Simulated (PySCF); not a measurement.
Symmetry of computed structures. Method used: PBE0-D3(BJ)/def2-TZVP geometry optimisation, gas phase in PySCF. The symmetry is that of the one conformer found, every atom within 0.08 Å of its image; none is proved a minimum here.

**Question.** What symmetry has `[Cl][Al-]1([Cl])[Cl+][Al-]([Cl])([Cl])[Cl+]1`?

**Answer.** D2h; asymmetric top; symmetry number 4; 8 operations, which sort the 8 atoms into 3 sets; dipole forbidden by symmetry (computed 0.02 D).

**Question.** Point group, rotor type and polarity of `BrC1=CNN=C1`?

**Answer.** Cs; near-prolate asymmetric top; symmetry number 1; 2 operations, which sort the 9 atoms into 9 sets; dipole 2.51 D, in the ab plane, which is the mirror; A, B, C = 9627, 1277, 1127 MHz.

**Question.** Point group, rotor type and polarity of `[CH2:1]1[O:2][CH2:3][O:4][CH2:5][O:6]1` with O6–C1–O2–C3 -57°, C1–O2–C3–O4 57°, O2–C3–O4–C5 -57°, C3–O4–C5–O6 57°?

**Answer.** C3v; oblate symmetric top; symmetry number 3; 6 operations, which sort the 12 atoms into 4 sets; dipole 1.92 D, along the axis; A, B, C = 5347, 5347, 2973 MHz.

**Question.** Point group, rotor type and polarity of `[CH2:1]=[CH:2][C:3]([F:4])([F:5])[F:6]`?

**Answer.** Cs; near-prolate asymmetric top; symmetry number 1; 2 operations, which sort the 9 atoms into 8 sets; dipole 2.38 D, in the ab plane, which is the mirror; heavy atoms equivalent by symmetry: F5/F6.

**Question.** What symmetry has `F/C=C\F`?

**Answer.** C2v; asymmetric top; symmetry number 2; 4 operations, which sort the 6 atoms into 3 sets; dipole 2.26 D, along b, the twofold axis; A, B, C = 21614, 5886, 4626 MHz.

Timing: 5 timed runs behind this (PBE0-D3(BJ)/def2-TZVP geometry optimisation; inputs of 6 to 12 atoms) took 34 s to 12 min of wall time each (median 2.7 min), on 1 to 2 threads of various AMD EPYC and Arm Neoverse processors. The hosts were shared with other jobs.
